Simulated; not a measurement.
Input file:

```yaml
crystal:
  periodic: [false, false, false]
  atoms:
    - {symbol: Ge, position_ang: [0.002496, 0.044611, 0.321966]}
    - {symbol: N, position_ang: [-0.074202, -0.171566, -1.595492]}
    - {symbol: H, position_ang: [0.284433, -1.318092, 1.022012]}
    - {symbol: H, position_ang: [0.566824, 0.487213, -2.053874]}
basis:
  gaussian: {orbitals: def2-mTZVP}
magnetization: {spin_polarized: true, initial_magnetization: 1}
correlation: {method: mp2, electrons: valence}
accuracy: high
```

```sh
$ dft run in.yaml --threads 1 --pin off --events-out ev --progress --plain --max-ram 2393MiB
```

The program prints:

```
1071 factors; integrals over basis functions are off by at most 4.5e-9 eV
mean field evaluation 1: about -57978.0844 eV, gradient 3.2e1 eV
mean field evaluation 2: about -57978.0879 eV, gradient 3.2e1 eV
mean field evaluation 4: about -57983.9013 eV, gradient 3.9e0 eV
mean field evaluation 8: about -57984.8855 eV, gradient 1.1e0 eV
mean field evaluation 16: about -57985.1320 eV, gradient 3.8e-2 eV
mean field evaluation 32: about -57983.0138 eV, gradient 6.9e0 eV
mean field evaluation 64: about -57983.4909 eV, gradient 3.0e0 eV
mean field -57985.13201564 eV, -2130.9142978407 hartree, gradient 1.9e-8 eV, S^2 1.090797; 6 other end points of the search recorded, 0 dependent functions left out
10 core orbitals not correlated: weight in the atoms' cores, before any rotation towards them, 1.000 or more for the frozen orbitals, at most 0.000 for the correlated occupied ones
reference -57985.13201564 eV, -2130.9142978407 hartree; 11, 10 occupied and 40, 41 virtual orbitals, 1071 factors
second order -8.93212912 eV of doubles, -0.00000000 eV of singles
Total energy: -57994.06414476 eV, -2131.2425475315 hartree
```

Ran on 1 thread of Intel Xeon, shared host: 10 s wall, 0.16 GiB peak host memory.
